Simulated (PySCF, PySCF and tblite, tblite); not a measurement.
# cyclobutanol (C₄H₈O): conformers and averaged spectra

Aim: find the conformers of cyclobutanol (C₄H₈O) (`OC1CCC1`), weigh them, and average their properties.

Computed with tblite 0.8.0 (tight binding) and PySCF 2.14.0 (DFT, with response routines of our own); each step states its level. Atoms count from 0 throughout.

## 1. The starting structure

13 atoms, charge 0, multiplicity 1; geometry from: MMFF94s geometry.

Bonds of the start (Å): C1–C2 1.55, C1–C4 1.53, C1–H6 1.10, C2–C3 1.56, C2–H7 1.08, C2–H8 1.09, C3–C4 1.53, C3–H10 1.10, C3–H9 1.09, C4–H11 1.10, C4–H12 1.10, O0–C1 1.45, O0–H5 0.98.

## 2. GFN2-xTB relaxation, conformer 1

Job settings and geometry (Å):

```
{"job": {"xc": "GFN2-xTB", "basis": "xTB", "kind": "relax"}, "charge": 0, "multiplicity": 1}
O      1.782900     0.018400    -0.978700
C      0.879600     0.454500     0.062300
C      0.194700    -0.669300     0.883900
C     -1.043000    -0.477400    -0.039600
C     -0.520400     0.922400    -0.358400
H      1.263500    -0.618800    -1.510100
H      1.405600     1.180000     0.701200
H      0.659600    -1.648200     0.843700
H      0.010800    -0.403900     1.929800
H     -1.059600    -1.165800    -0.886200
H     -2.016600    -0.525900     0.466500
H     -0.624100     1.217300    -1.411600
H     -0.937500     1.717300     0.279300
```

Run with:

```
OMP_NUM_THREADS=1 python ens_run.py task.json out
```

One launch serves the whole session.

The program printed:

```text
step      E/eV     max force
  0    -453.91763    1.839
  1    -454.00106    0.952
  2    -454.03656    0.590
  3    -454.05501    0.295
  4    -454.05932    0.176
  5    -454.06164    0.130
  6    -454.06347    0.133
  7    -454.06452    0.092
  8    -454.06535    0.089
  9    -454.06631    0.108
 10    -454.06759    0.143
 11    -454.06911    0.118
 12    -454.07076    0.122
 13    -454.07248    0.109
 14    -454.07438    0.129
 15    -454.07663    0.169
 16    -454.07912    0.183
 17    -454.08162    0.144
 18    -454.08388    0.119
 19    -454.08573    0.104
 20    -454.08752    0.096
 21    -454.08975    0.122
 22    -454.09299    0.129
 23    -454.09738    0.145
 24    -454.10092    0.149
 25    -454.10327    0.156
 26    -454.10738    0.145
 27    -454.10849    0.159
 28    -454.10960    0.229
 29    -454.11190    0.132
 30    -454.11331    0.088
 31    -454.11562    0.083
 32    -454.11746    0.125
 33    -454.11969    0.172
 34    -454.12200    0.131
 35    -454.12487    0.118
 36    -454.12567    0.100
 37    -454.12664    0.096
 38    -454.12763    0.101
 39    -454.12933    0.080
 40    -454.13011    0.093
 41    -454.13116    0.073
 42    -454.13168    0.073
 43    -454.13224    0.082
 44    -454.13284    0.064
 45    -454.13354    0.071
 46    -454.13387    0.069
 47    -454.13418    0.060
 48    -454.13451    0.042
 49    -454.13474    0.032
 50    -454.13474    0.032
 51    -454.13479    0.019
 52    -454.13484    0.015
 53    -454.13486    0.015
 54    -454.13488    0.012
 55    -454.13489    0.007
 56    -454.13489    0.006
 57    -454.13489    0.004
```

The energy fell by 0.217 eV, and the atoms moved 0.60 Å (root mean square).

GFN2-xTB relaxation, conformer 2:

Job settings and geometry (Å):

```
{"job": {"xc": "GFN2-xTB", "basis": "xTB", "kind": "relax"}, "charge": 0, "multiplicity": 1}
O     -1.657500    -0.270200    -1.008900
C     -0.887000    -0.036700     0.169500
C      0.228400     1.034000     0.072000
C      1.211400    -0.085500    -0.267600
C      0.244100    -1.066300     0.450200
H     -2.219600     0.529500    -1.104100
H     -1.547700     0.103100     1.033700
H      0.091300     1.786700    -0.716400
H      0.429800     1.550400     1.014600
H      1.319300    -0.283800    -1.328300
H      2.200400    -0.002300     0.189800
H      0.128500    -2.041800    -0.038900
H      0.454300    -1.216500     1.516700
```

The program printed:

```text
step      E/eV     max force
  0    -453.83650    1.325
  1    -453.90879    0.814
  2    -453.94303    0.490
  3    -453.96426    0.238
  4    -453.96815    0.194
  5    -453.97229    0.185
  6    -453.97494    0.198
  7    -453.97883    0.190
  8    -453.98273    0.156
  9    -453.98658    0.160
 10    -453.98935    0.164
 11    -453.99149    0.155
 12    -453.99349    0.130
 13    -453.99554    0.105
 14    -453.99736    0.093
 15    -453.99864    0.078
 16    -453.99947    0.067
 17    -454.00019    0.069
 18    -454.00111    0.088
 19    -454.00233    0.110
 20    -454.00372    0.106
 21    -454.00510    0.093
 22    -454.00649    0.106
 23    -454.00811    0.118
 24    -454.00984    0.099
 25    -454.01133    0.094
 26    -454.01259    0.088
 27    -454.01383    0.092
 28    -454.01513    0.107
 29    -454.01635    0.089
 30    -454.01733    0.063
 31    -454.01808    0.065
 32    -454.01870    0.071
 33    -454.01905    0.105
 34    -454.01961    0.075
 35    -454.02001    0.077
 36    -454.02075    0.072
 37    -454.02116    0.072
 38    -454.02192    0.082
 39    -454.02266    0.098
 40    -454.02374    0.108
 41    -454.02515    0.105
 42    -454.02716    0.139
 43    -454.02932    0.213
 44    -454.02909    0.456
 45    -454.03492    0.225
 46    -454.03737    0.287
 47    -454.04214    0.130
 48    -454.04733    0.112
 49    -454.04906    0.129
 50    -454.05118    0.115
 51    -454.05268    0.164
 52    -454.05482    0.134
 53    -454.05691    0.116
 54    -454.05870    0.110
 55    -454.05891    0.165
 56    -454.05933    0.072
 57    -454.05978    0.049
 58    -454.06033    0.055
 59    -454.06071    0.049
 60    -454.06094    0.037
 61    -454.06094    0.037
 62    -454.06105    0.033
 63    -454.06137    0.020
 64    -454.06140    0.014
 65    -454.06146    0.015
 66    -454.06150    0.017
 67    -454.06154    0.014
 68    -454.06156    0.015
 69    -454.06158    0.016
 70    -454.06161    0.016
 71    -454.06164    0.021
 72    -454.06169    0.020
 73    -454.06172    0.012
 74    -454.06174    0.014
 75    -454.06177    0.015
 76    -454.06180    0.017
 77    -454.06183    0.018
 78    -454.06186    0.011
 79    -454.06187    0.011
 80    -454.06188    0.011
 81    -454.06190    0.011
 82    -454.06191    0.008
 83    -454.06191    0.008
 84    -454.06192    0.006
 85    -454.06192    0.007
 86    -454.06193    0.008
 87    -454.06194    0.006
 88    -454.06194    0.005
 89    -454.06194    0.004
```

Gain 0.225 eV; displacement 0.60 Å root mean square.

## 3. DFT optimisation, start 1: PBE0-D3(BJ)/def2-SVP

Job settings and geometry (Å):

```
{"job": {"kind": "geom", "xc": "PBE0", "basis": "def2-SVP", "d3": "d3bj", "grid": 1, "maxiter": 40}, "charge": 0, "multiplicity": 1}
O      1.970660     0.408420    -0.601652
C      0.801387     0.482041     0.157847
C      0.193355    -0.833883     0.688525
C     -1.189997    -0.362446     0.213018
C     -0.525137     0.778022    -0.573750
H      1.830822    -0.216688    -1.322915
H      1.017562     1.199580     0.951212
H      0.559471    -1.700975     0.139728
H      0.305266    -1.019899     1.753785
H     -1.759752    -1.077817    -0.376328
H     -1.813567    -0.002538     1.028017
H     -0.454855     0.573559    -1.641506
H     -0.939603     1.773111    -0.433708
```

The program printed:

```text
step      E/eV     max force
  0     -6312.98717   0.7991
  1     -6313.03597   0.1798
  2     -6313.04347   0.3520
  3     -6313.05505   0.1210
  4     -6313.05861   0.0442
  5     -6313.05895   0.0132
```

Wall time 23 s (1 thread of Arm Neoverse V1, shared host); peak memory 0.45 GiB.

Gain 0.072 eV; displacement 0.21 Å root mean square.

## 4. DFT optimisation, start 2: PBE0-D3(BJ)/def2-SVP

Job settings and geometry (Å):

```
{"job": {"kind": "geom", "xc": "PBE0", "basis": "def2-SVP", "d3": "d3bj", "grid": 1, "maxiter": 40}, "charge": 0, "multiplicity": 1}
O     -1.944234    -0.222605    -0.549916
C     -0.833090    -0.001276     0.276691
C      0.224214     1.009250    -0.217434
C      1.312250    -0.052331     0.007249
C      0.219721    -1.116400     0.193282
H     -2.477482     0.578531    -0.582526
H     -1.155438     0.202762     1.307304
H      0.083170     1.248928    -1.269581
H      0.315968     1.929710     0.355788
H      1.996173    -0.213539    -0.822625
H      1.888799     0.122405     0.913156
H      0.060358    -1.724274    -0.693462
H      0.305202    -1.760676     1.064347
```

The program printed:

```text
step      E/eV     max force
  0     -6312.97991   0.6504
  1     -6313.02524   0.4231
  2     -6313.02245   0.4980
  3     -6313.03482   0.2530
  4     -6313.04139   0.1322
  5     -6313.04342   0.1729
  6     -6313.04449   0.0738
  7     -6313.04460   0.0919
  8     -6313.04465   0.0231
```

It took 33 s on 1 thread of Arm Neoverse V1, shared host; peak memory 0.44 GiB.

The energy fell by 0.065 eV, and the atoms moved 0.21 Å (root mean square).

## 5. DFT optimisation, start 3: PBE0-D3(BJ)/def2-SVP

Job settings and geometry (Å):

```
{"job": {"kind": "geom", "xc": "PBE0", "basis": "def2-SVP", "d3": "d3bj", "grid": 1, "maxiter": 40}, "charge": 0, "multiplicity": 1}
O      1.907768    -0.423224    -0.786052
C      0.835130    -0.203325     0.144747
C     -0.090261    -1.414573     0.406868
C     -1.269154    -0.424006     0.445879
C     -0.411127     0.525850    -0.410776
H      2.540956     0.294094    -0.612794
H      1.214140     0.246519     1.071357
H     -0.136222    -2.130338    -0.421941
H      0.093512    -1.958417     1.337139
H     -2.198100    -0.770985    -0.013063
H     -1.486533    -0.037570     1.448209
H     -0.555169     0.405942    -1.490677
H     -0.491958     1.585830    -0.156222
```

The program printed:

```text
step      E/eV     max force
  0     -6312.88690   2.4332
  1     -6313.03359   0.5301
  2     -6313.03957   0.1732
  3     -6313.04138   0.2009
  4     -6313.04301   0.0817
  5     -6313.03841   0.7122
  6     -6313.04355   0.0269
  7     -6313.04372   0.0684
  8     -6313.04377   0.0306
  9     -6313.04376   0.0045
```

Wall time 37 s (1 thread of Arm Neoverse V1, shared host); peak memory 0.44 GiB.

Gain 0.157 eV; displacement 0.08 Å root mean square.

## 6. Shieldings, conformer 1: PBE0/pcSseg-2

Job settings and geometry (Å):

```
{"job": {"xc": "PBE0", "basis": "pcSseg-2", "kind": "nmr", "pop": true}, "charge": 0, "multiplicity": 1}
O      2.013783     0.532644    -0.464368
C      0.776055     0.473401     0.161590
C      0.188817    -0.875481     0.620304
C     -1.204985    -0.309522     0.289235
C     -0.522754     0.721087    -0.630207
H      1.991523    -0.063397    -1.220974
H      0.831781     1.167797     1.015759
H      0.470578    -1.670201    -0.091957
H      0.402930    -1.228278     1.640633
H     -1.942850    -0.989671    -0.159416
H     -1.666417     0.170877     1.165526
H     -0.420094     0.326384    -1.655856
H     -0.922757     1.744847    -0.687995
```

The program printed:

```text
coarse grid: 10392 points
cycle   1  E = -232.1711724948  dE =  5.795e-01  |g| = 6.382e-01  |ddm| = 2.280e+00
cycle   2  E = -232.1056441952  dE =  6.553e-02  |g| = 8.864e-01  |ddm| = 1.192e+00
cycle   3  E = -232.2503778010  dE = -1.447e-01  |g| = 8.128e-02  |ddm| = 7.882e-01
cycle   4  E = -232.2514101681  dE = -1.032e-03  |g| = 3.797e-02  |ddm| = 7.178e-02
cycle   5  E = -232.2517391588  dE = -3.290e-04  |g| = 5.764e-03  |ddm| = 3.063e-02
cycle   6  E = -232.2517453632  dE = -6.204e-06  |g| = 1.373e-03  |ddm| = 5.408e-03
final grid: 99016 points
cycle   7  E = -232.2519921000  dE = -9.851e-05  |g| = 9.400e-03  |ddm| = 6.542e-02
cycle   8  E = -232.2519731466  dE =  1.895e-05  |g| = 1.344e-02  |ddm| = 1.507e-02
cycle   9  E = -232.2520115975  dE = -3.845e-05  |g| = 1.020e-03  |ddm| = 8.978e-03
cycle  10  E = -232.2520117597  dE = -1.622e-07  |g| = 4.119e-04  |ddm| = 1.009e-03
cycle  11  E = -232.2520117922  dE = -3.252e-08  |g| = 5.296e-05  |ddm| = 3.089e-04
cycle  12  E = -232.2520117928  dE = -5.494e-10  |g| = 8.547e-06  |ddm| = 5.352e-05
converged SCF energy = -232.2520117928

GIAO shielding tensors (ppm)
atom      isotropic    diamagn.    paramagn.     s11        s22        s33       span
  0 O      239.030     383.146    -144.116    209.910    245.785    261.397     51.487
  1 C      112.764     241.377    -128.614     81.310    102.893    154.089     72.778
  2 C      144.618     249.199    -104.581    127.862    137.149    168.843     40.981
  3 C      171.349     245.807     -74.459    156.696    178.009    179.341     22.644
  4 C      144.615     249.190    -104.575    127.835    137.167    168.843     41.007
  5 H       31.114      32.426      -1.312     23.513     29.722     40.107     16.594
  6 H       27.350      30.262      -2.912     23.782     28.209     30.058      6.276
  7 H       29.823      32.066      -2.243     27.638     28.395     33.435      5.797
  8 H       28.930      29.784      -0.854     25.690     26.149     34.951      9.261
  9 H       29.780      29.441       0.340     25.880     26.750     36.710     10.830
 10 H       29.958      30.391      -0.433     26.794     27.141     35.940      9.147
 11 H       29.823      32.066      -2.244     27.634     28.395     33.439      5.805
 12 H       28.928      29.783      -0.855     25.685     26.146     34.953      9.268
```

Run time: 34 s. Hardware: 1 thread of Arm Neoverse V1, shared host; peak memory 1 GiB.

In short: HOMO -7.64 eV, LUMO 0.59 eV; dipole 1.61 D.

## 7. Single-point energy, conformer 1: PBE0/def2-TZVP

Changed since step 6:

```diff
@@ -1,2 +1,2 @@
-{"job": {"xc": "PBE0", "basis": "pcSseg-2", "kind": "nmr", "pop": true}, "charge": 0, "multiplicity": 1}
+{"job": {"xc": "PBE0", "basis": "def2-TZVP", "kind": "sp"}, "charge": 0, "multiplicity": 1}
 O      2.013783     0.532644    -0.464368
```

The program printed:

```text
coarse grid: 10392 points
cycle   1  E = -232.1778646056  dE =  5.855e-01  |g| = 6.360e-01  |ddm| = 2.518e+00
cycle   2  E = -232.1168806017  dE =  6.098e-02  |g| = 8.766e-01  |ddm| = 1.413e+00
cycle   3  E = -232.2564804264  dE = -1.396e-01  |g| = 7.657e-02  |ddm| = 9.384e-01
cycle   4  E = -232.2573537381  dE = -8.733e-04  |g| = 3.945e-02  |ddm| = 8.038e-02
cycle   5  E = -232.2577066871  dE = -3.529e-04  |g| = 5.371e-03  |ddm| = 3.451e-02
cycle   6  E = -232.2577124680  dE = -5.781e-06  |g| = 1.256e-03  |ddm| = 7.212e-03
final grid: 99016 points
cycle   7  E = -232.2490352059  dE = -6.306e-05  |g| = 9.578e-03  |ddm| = 9.212e-02
cycle   8  E = -232.2490155504  dE =  1.966e-05  |g| = 1.367e-02  |ddm| = 1.689e-02
cycle   9  E = -232.2490546213  dE = -3.907e-05  |g| = 1.026e-03  |ddm| = 9.919e-03
cycle  10  E = -232.2490547883  dE = -1.670e-07  |g| = 3.664e-04  |ddm| = 1.150e-03
cycle  11  E = -232.2490548154  dE = -2.712e-08  |g| = 4.732e-05  |ddm| = 3.655e-04
cycle  12  E = -232.2490548159  dE = -4.752e-10  |g| = 8.043e-06  |ddm| = 6.956e-05
converged SCF energy = -232.2490548159
```

Run time: 7.4 s. Hardware: 1 thread of Arm Neoverse V1, shared host; peak memory 0.82 GiB.

Key values: HOMO -7.59 eV, LUMO 1.13 eV; dipole 1.57 D.

## 8. Shieldings, conformer 2: PBE0/pcSseg-2

Job settings and geometry (Å):

```
{"job": {"xc": "PBE0", "basis": "pcSseg-2", "kind": "nmr", "pop": false}, "charge": 0, "multiplicity": 1}
O     -2.006944    -0.187826    -0.440012
C     -0.814524     0.013012     0.251444
C      0.241078     0.988662    -0.309969
C      1.314736    -0.037874     0.098033
C      0.211697    -1.113432     0.113162
H     -2.583492     0.565338    -0.277646
H     -0.997649     0.229505     1.323068
H      0.133273     1.039313    -1.404620
H      0.295548     2.009625     0.097846
H      2.167134    -0.185835    -0.579541
H      1.705451     0.160390     1.107842
H      0.093699    -1.579198    -0.877563
H      0.235605    -1.901195     0.880228
```

The program printed:

```text
coarse grid: 10392 points
cycle   1  E = -232.1683140795  dE =  5.840e-01  |g| = 6.477e-01  |ddm| = 2.276e+00
cycle   2  E = -232.0907216828  dE =  7.759e-02  |g| = 9.241e-01  |ddm| = 2.172e+00
cycle   3  E = -232.2501092117  dE = -1.594e-01  |g| = 7.545e-02  |ddm| = 1.660e+00
cycle   4  E = -232.2509361918  dE = -8.270e-04  |g| = 3.900e-02  |ddm| = 8.078e-02
cycle   5  E = -232.2512820056  dE = -3.458e-04  |g| = 5.360e-03  |ddm| = 3.638e-02
cycle   6  E = -232.2512873848  dE = -5.379e-06  |g| = 1.356e-03  |ddm| = 4.574e-03
final grid: 99016 points
cycle   7  E = -232.2513727639  dE = -9.246e-05  |g| = 9.577e-03  |ddm| = 4.742e-02
cycle   8  E = -232.2513541614  dE =  1.860e-05  |g| = 1.351e-02  |ddm| = 1.578e-02
cycle   9  E = -232.2513930941  dE = -3.893e-05  |g| = 9.458e-04  |ddm| = 1.002e-02
cycle  10  E = -232.2513932306  dE = -1.365e-07  |g| = 4.327e-04  |ddm| = 1.427e-03
cycle  11  E = -232.2513932660  dE = -3.540e-08  |g| = 5.763e-05  |ddm| = 4.700e-04
cycle  12  E = -232.2513932667  dE = -6.368e-10  |g| = 9.271e-06  |ddm| = 5.396e-05
converged SCF energy = -232.2513932667

GIAO shielding tensors (ppm)
atom      isotropic    diamagn.    paramagn.     s11        s22        s33       span
  0 O      262.325     381.417    -119.091    225.554    246.101    315.321     89.767
  1 C      112.961     242.049    -129.088     83.854    100.843    154.185     70.331
  2 C      147.546     248.216    -100.670    133.670    138.010    170.957     37.288
  3 C      170.900     246.118     -75.218    155.520    176.579    180.601     25.081
  4 C      150.707     246.608     -95.902    135.459    145.363    171.297     35.838
  5 H       30.628      30.651      -0.023     21.808     26.829     43.247     21.440
  6 H       27.073      31.402      -4.329     23.018     28.129     30.072      7.054
  7 H       29.517      31.245      -1.728     27.366     27.951     33.235      5.869
  8 H       29.240      30.225      -0.985     25.942     26.587     35.191      9.249
  9 H       29.714      29.181       0.533     25.888     26.715     36.540     10.653
 10 H       29.907      30.438      -0.532     26.816     27.177     35.727      8.911
 11 H       29.334      30.529      -1.195     27.157     27.758     33.088      5.931
 12 H       29.127      29.192      -0.065     25.717     26.184     35.480      9.763
```

Run time: 31 s. Hardware: 1 thread of Arm Neoverse V1, shared host; peak memory 1 GiB.

This run: HOMO -7.58 eV, LUMO 0.54 eV; dipole 1.49 D.

[end of part 1 of 3]
